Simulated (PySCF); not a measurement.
Species: 2-fluoropropene, C₃H₅F.
Bonds: C1–C2 (double), C2–C3, C2–F4. Hydrogens: H5, H6 on C1; H7, H8, H9 on C3.

The closed-shell ground state was solved at several levels (PySCF, density fitting, gas phase, non-relativistic). Geometry: PBE0-D3(BJ)/def2-SVP; no solvent, vibrations or thermal averaging.

| level | basis functions | total energy (Eh) | HOMO (eV) | LUMO (eV) | gap (eV) | dipole (D) |
| --- | --- | --- | --- | --- | --- | --- |
| B3LYP/pcJ-1 | 158 | -217.1609 | -7.06 | 0.29 | 7.35 | 1.55 |
| CAM-B3LYP/def2-SVPD | 123 | -216.9063 | -8.73 | 1.35 | 10.08 | 1.62 |
| HF/pcSseg-2 | 214 | -216.0107 | -9.95 | 2.68 | 12.63 | 1.75 |

Question: Estimate the row for PBE0/pcSseg-1, a basis of 93 functions; the other rows only guide the guess.

Answer: Total energy -216.8849 Eh, HOMO -7.29 eV, LUMO 0.54 eV, gap 7.83 eV, dipole 1.56 D.

Question: Over all these levels, which gives the widest orbital gap and which the narrowest?

Answer: HF/pcSseg-2 (Hartree–Fock, all exact exchange) has the widest, 12.63 eV, and B3LYP/pcJ-1 (global hybrid, 20 % exact exchange) the narrowest, 7.35 eV. Functional and basis both differ between the two, so the spread mixes both effects.

Question: How far do the dipole and the HOMO energy spread over the levels?

Answer: The dipole runs from 1.55 to 1.75 D (mean 1.62 D) and the HOMO from -9.95 to -7.06 eV.

Wall-clock times with 9 atoms in the input: PBE0/pcSseg-1 NMR shielding, 4.3 s; HF/pcSseg-2 NMR shielding, 6.2 s; TDDFT CAM-B3LYP/def2-SVPD, 14 s; B3LYP/pcJ-1 indirect spin-spin coupling, 14 s. They ran on one thread of Arm Neoverse V1. The times give a sense of scale, and aren't a controlled comparison. The hosts were shared, so the times are rough.
